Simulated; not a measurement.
## One elementary step

Start structure (AlSiH4Cl, closed shell), relaxed at PBE0-D4/def2-TZVP:

```xyz
7
angstrom
Al -1.2387 -0.5180 0.1776
Si 1.0414 0.2968 -0.1768
H -1.7261 -2.0106 -0.0088
Cl -2.7024 0.8668 0.7818
H 1.9876 -0.4087 0.7343
H 1.1588 1.7595 0.0656
H 1.4794 0.0142 -1.5738
```

The step: AlSiH₄Cl ([SiH3][AlH][Cl]) → AlCl + SiH₄; bonds formed: Si2–H3; bonds broken: Al1–Si2, Al1–H3. Program: an electronic-structure code. Basis: def2-TZVPP and def2-QZVPP. Cores are frozen in the correlated methods. Extrapolation: Hartree–Fock as exp(−7.88 √X), correlation as X^−2.97. Energies below are by CCSD(T) at an estimated basis limit (MP2 extrapolated from triple and quadruple zeta, plus CCSD(T) − MP2 in triple zeta).

(1) What are the electronic barrier and the energy of the step, from the start structure to the end structure? (An estimate is asked for; the value comes from the calculation.)

The T1 diagnostic stays at or below 0.014. The restricted Hartree–Fock reference is unstable towards an unrestricted one at one or more of these structures.

## Answers

(1) By the calculation: Barrier 2.161 eV; step energy 0.584 eV (uphill); reverse barrier, their difference, 1.577 eV. Barrier and step energy count from the start structure, the reverse barrier from the end structure.

The saddle point: One imaginary mode of 406i cm⁻¹.
```json
{"pair": "Si2–H3", "start (Å)": "3.61", "saddle (Å)": "1.79", "end (Å)": "1.49"}
{"pair": "Al1–Si2", "start (Å)": "2.45", "saddle (Å)": "2.41", "end (Å)": "3.65"}
{"pair": "Al1–H3", "start (Å)": "1.58", "saddle (Å)": "1.82", "end (Å)": "2.98"}
```

Zero-point energy (harmonic, PBE0-D4): ZPE is 0.883 eV at the start and 0.860 eV at the saddle, so the barrier goes from 2.161 to 2.138 eV.

Losses and insertions of silylenes and their heavier kin drive the gas-phase chemistry of silicon and germanium vapour deposition.

Labels in which every atom is bracketed show which atoms are joined, not bond orders.

For scale, one of the runs: CCSD(T)/def2-TZVPP, 182 basis functions, launched by `dft run in.yaml --threads 2 --pin off --events-out ev --progress --plain --max-ram 4352MiB`. The run took 29 s on 2 CPU threads of an Arm Neoverse V1 (shared host), with 1.5 GiB of host memory at its peak.
